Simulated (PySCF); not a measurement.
A species of formula C4H5NO has this rotational fingerprint, computed with PBE0-D3(BJ)/def2-SVP geometry optimisation, gas phase in PySCF 2.14.0:

```
Rotational constants : A = 11429, B = 2016, C = 1983 MHz
Dipole components    : |μa| = 3.01 D, |μb| = 0.12 D, |μc| = 0.00 D
Inertial defect      : -40.05 u·Å²
κ                    : -0.99
```

Question: Which structure is it? (One computed conformer of each.)
A. 2-methyloxazole, `Cc1ncco1`
B. `C[C@@]1(C#N)CO1`
C. `[O:1]=[C:2]=[N:3][CH:4]1[CH2:5][CH2:6]1` with C2–N3–C4–C5 -35°
D. `[O:1]=[CH:2][NH:3][C:4]1=[CH:5][CH2:6]1` with O1–C2–N3–C4 0°, C2–N3–C4–C5 180°

Answer: C. It is O=C=NC1CC1, a near-prolate asymmetric top, point group Cs. The candidates at the same level (rigid rotor, commonest isotopes):

```tsv
SMILES	A (MHz)	B (MHz)	C (MHz)	μa (D)	μb (D)	μc (D)	Δ (u·Å²)	point group	rotor
Cc1ncco1	9213	3745	2708	0.02	1.39	0.01	-3.18	near Cs	asymmetric top
C[C@@]1(C#N)CO1	6054	3245	2486	3.21	1.23	1.79	-35.90	C1	asymmetric top
O=CNC1=CC1	9395	2608	2070	0.65	3.64	0.00	-3.41	Cs	asymmetric top
O=C=NC1CC1	11429	2016	1983	3.01	0.12	0.00	-40.05	Cs	near-prolate asymmetric top
```

`Cc1ncco1` has B 86 % too high; `C[C@@]1(C#N)CO1` has B 61 % too high; `O=CNC1=CC1` has B 29 % too high. In the right answer the mirror of this Cs structure is the ab plane, so μc vanishes by symmetry (the 0.01 D computed is a residue). No structure here is proved a minimum.

Time and hardware: 4 timed runs behind this (PBE0-D3(BJ)/def2-SVP geometry optimisation; inputs of 11 atoms) took 14 to 33 s of wall time each, on one thread of Arm Neoverse V1 or Intel Xeon Platinum 8375C (where recorded). Some hosts were shared, so the times are rough.
